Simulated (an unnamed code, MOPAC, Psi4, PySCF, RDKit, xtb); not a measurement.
Complex: HCl (SMILES Cl) (first 2 atoms) with HCl (SMILES Cl); geometry from B3LYP-D3(BJ)/def2-TZVP, rigid monomers moved along the line of their centres of mass till Cl1···H4 is 4.48 Å.
(charge 0, multiplicity 1):
```xyz
4

Cl    -0.16304     0.37939    -0.10163
H      0.96354    -0.22873    -0.19615
Cl     0.64702     0.01883     5.56939
H      0.27397     0.20416     4.35053
```

```
level                                                                 interaction energy (kcal/mol)  minus MP2/CBS(aug-cc-pV(T+d)Z, aug-cc-pV(Q+d)Z) + ΔCCSD(T)/aug-cc-pV(T+d)Z  cost
--------------------------------------------------------------------  -----------------------------  --------------------------------------------------------------------------  ----
UFF                                                                                           -0.09                                                                        0.24     -
GFN-FF                                                                                        -0.19                                                                        0.14     -
AM1                                                                                           -0.15                                                                        0.18     -
PM3                                                                                           -0.10                                                                        0.23     -
PM6                                                                                           -0.18                                                                        0.15     -
PM7                                                                                           -0.32                                                                        0.01     -
GFN1-xTB                                                                                      -0.14                                                                        0.19     -
GFN2-xTB                                                                                      -0.33                                                                        0.00     -
HF/3-21G (no counterpoise)                                                                    -0.29                                                                        0.04     -
HF/6-31G*                                                                                     -0.28                                                                        0.05     -
HF/6-31G* (no counterpoise)                                                                   -0.29                                                                        0.04     -
HF/aug-cc-pV(D+d)Z                                                                            -0.28                                                                        0.05     -
HF/aug-cc-pV(T+d)Z                                                                            -0.26                                                                        0.07     -
HF/aug-cc-pV(Q+d)Z                                                                            -0.26                                                                        0.07     -
PBE/def2-TZVPPD                                                                               -0.29                                                                        0.04    ×1
PBE-D3(BJ)/def2-TZVPPD                                                                        -0.37                                                                       -0.04    ×1
PBE-D4/def2-TZVPPD                                                                            -0.36                                                                       -0.03    ×1
BP86/6-31G* (no counterpoise)                                                                 -0.24                                                                        0.09     -
r2SCAN-D3(BJ)/def2-TZVPPD                                                                     -0.34                                                                       -0.01    ×1
B3LYP/6-31G*                                                                                  -0.24                                                                        0.09     -
B3LYP/6-31G* (no counterpoise)                                                                -0.27                                                                        0.06     -
B3LYP/6-311+G** (no counterpoise)                                                             -0.32                                                                        0.01     -
B3LYP/LANL2DZ (no counterpoise)                                                               -0.27                                                                        0.06     -
B3LYP/def2-TZVPPD                                                                             -0.21                                                                        0.12    ×1
B3LYP-D3(BJ)/def2-TZVPPD                                                                      -0.32                                                                        0.01    ×1
B3LYP-D4/def2-TZVPPD                                                                          -0.31                                                                        0.02    ×1
PBE0/def2-TZVPPD                                                                              -0.28                                                                        0.05    ×1
PBE0-D3(BJ)/def2-TZVPPD                                                                       -0.37                                                                       -0.04    ×1
PBE0-D4/def2-TZVPPD                                                                           -0.36                                                                       -0.03    ×1
wB97X-V/def2-TZVPPD                                                                           -0.32                                                                        0.01    ×3
wB97M-V/def2-TZVPPD                                                                           -0.33                                                                        0.00    ×3
MP2/aug-cc-pV(T+d)Z                                                                           -0.35                                                                       -0.02     -
MP2/aug-cc-pV(Q+d)Z                                                                           -0.35                                                                       -0.02    ×1
SCS-MP2/aug-cc-pV(T+d)Z                                                                       -0.32                                                                        0.01     -
SCS-MP2/aug-cc-pV(Q+d)Z                                                                       -0.32                                                                        0.01     -
CCSD/aug-cc-pV(D+d)Z                                                                          -0.32                                                                        0.01     -
CCSD/aug-cc-pV(T+d)Z                                                                          -0.31                                                                        0.02     -
CCSD(T)/aug-cc-pV(D+d)Z                                                                       -0.32                                                                        0.01    ×2
MP2/CBS(aug-cc-pV(T+d)Z, aug-cc-pV(Q+d)Z) + ΔCCSD(T)/aug-cc-pV(T+d)Z                          -0.33                                                                        0.00   ×20
SAPT0/jun-cc-pV(D+d)Z                                                                         -0.33                                                                        0.00     -
```

 The comparison column counts from a level with limits of its own.

The rows run from -0.37 (PBE-D3(BJ)/def2-TZVPPD) to -0.09 kcal/mol (UFF). From aug-cc-pV(T+d)Z to aug-cc-pV(Q+d)Z MP2 changes by 0.00. The dispersion term adds -0.08 in PBE-D3(BJ), -0.08 in PBE-D4, -0.11 in B3LYP-D3(BJ). The 5 functionals in def2-TZVPPD without D3 or D4 span 0.12, from wB97M-V to B3LYP.

Monomers are frozen at their geometry in the pair; levels with a basis set take the counterpoise correction. Rows marked so take none. RDKit's UFF carries no charges.

Cores are frozen in the correlated methods. CBS(a, b) extrapolates the correlation energy as X⁻³ and adds the Hartree–Fock energy of set b. Rows in 3-21G, 6-311+G**, 6-31G*, LANL2DZ carry no dispersion term and start afresh at each structure (6-31G* with six Cartesian d functions). LANL2DZ brings its own core potentials from Na on. The state that AM1, PM3, PM6, PM7 reach isn't checked; PM7 holds dispersion and hydrogen-bond terms.

The values were computed with the unnamed code with Gaussian orbitals; MOPAC for AM1, PM3, PM6, PM7 (differences of heats of formation); Psi4 for SAPT; PySCF for 3-21G rows, 6-311+G** rows, 6-31G* rows, LANL2DZ rows, the dispersion terms; RDKit for the force fields; xtb for the GFN methods.

Costs are rough ratios of core time to PBE/def2-TZVPPD (about 2.4 s over the structures, on one shared machine); a dash marks a level with no comparable run of its own.
